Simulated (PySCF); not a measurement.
Molecule: `C#CCNCC`, C$_{5}$H$_{9}$N.

Geometry:
| atom | x (Å) | y (Å) | z (Å) |
| --- | --- | --- | --- |
| C1 | 3.417 | 0.640 | -0.796 |
| C2 | 2.398 | 0.067 | -0.480 |
| C3 | 1.171 | -0.606 | -0.067 |
| N4 | 0.008 | 0.241 | -0.201 |
| C5 | -1.210 | -0.370 | 0.278 |
| C6 | -2.388 | 0.573 | 0.140 |
| H7 | 4.320 | 1.143 | -1.086 |
| H8 | 1.320 | -0.996 | 0.967 |
| H9 | 1.029 | -1.502 | -0.699 |
| H10 | 0.172 | 1.126 | 0.275 |
| H11 | -1.392 | -1.280 | -0.321 |
| H12 | -1.131 | -0.720 | 1.334 |
| H13 | -2.246 | 1.477 | 0.754 |
| H14 | -2.505 | 0.893 | -0.906 |
| H15 | -3.321 | 0.093 | 0.468 |

Geometry PBE0-D3(BJ)/def2-SVP throughout; GIAO in PySCF 2.14, gas phase, one conformer, non-relativistic; equivalent atoms averaged; basis pcSseg-1.

For orientation, KT2 gives these absolute shieldings σ: C2 105.4, C1 115.6, C3 139.7, C6 165.6, H8/H9 27.62, H7 29.09, H11/H12 28.66, H13/H14/H15 29.99, H10 31.74 ppm.

A run gave: C2 95.5, C1 107.0, C3 135.7, C6 161.9, H8/H9 27.75, H7 29.42, H11/H12 28.75, H13/H14/H15 30.08, H10 31.78 ppm (absolute shieldings σ).

Which functional was used in that run?
A. B3LYP
B. wB97X-D
C. WP04
D. mPW1PW91
E. BP86

Answers

E. H8/H9 tells them apart best: BP86 gives 27.75, B3LYP gives 28.04, WP04 gives 28.38, mPW1PW91 gives 28.04, wB97X-D gives 28.19 ppm.

Wall-clock times with 15 atoms in the input: B3LYP/pcSseg-1 NMR shielding, 12 s; mPW1PW91/pcSseg-1 NMR shielding, 12 s; KT2/pcSseg-1 NMR shielding, 21 s; WP04/pcSseg-1 NMR shielding, 22 s; wB97X-D/pcSseg-1 NMR shielding, 32 s; BP86/pcSseg-1 NMR shielding, 36 s. They ran on one thread (processor not recorded). The times give a sense of scale, and aren't a controlled comparison.
